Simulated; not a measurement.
**Solid bromine**

All values below come from revPBE (plane waves, PAW).

Run with plane-wave cutoff 520 eV, 10×10×4 k mesh (along the axes of the cell as run), Fermi–Dirac smearing 0.01 eV, scalar-relativistic PAW data made under PBE.

Cell: relaxed at this level.

```json
{
  "volume_per_atom": "57.78 Å³/atom",
  "lattice_parameter_a": "10.964 Å",
  "lattice_parameter_b": "4.698 Å",
  "c axis length": "8.974 Å",
  "band_gap": "1.59 eV (direct)"
}
```

Note: revPBE has no dispersion term and barely binds the Br₂ molecules to each other, so the relaxed cell is far larger than that of real solid bromine. The energy is almost flat between about 55 and 60 Å³/atom, so the volume and cell edges are only rough, and the gap belongs to this expanded cell.

Spin–orbit coupling is not included.

The computed numbers hold no vibrational or temperature effects.

The program is a code for electronic structure.
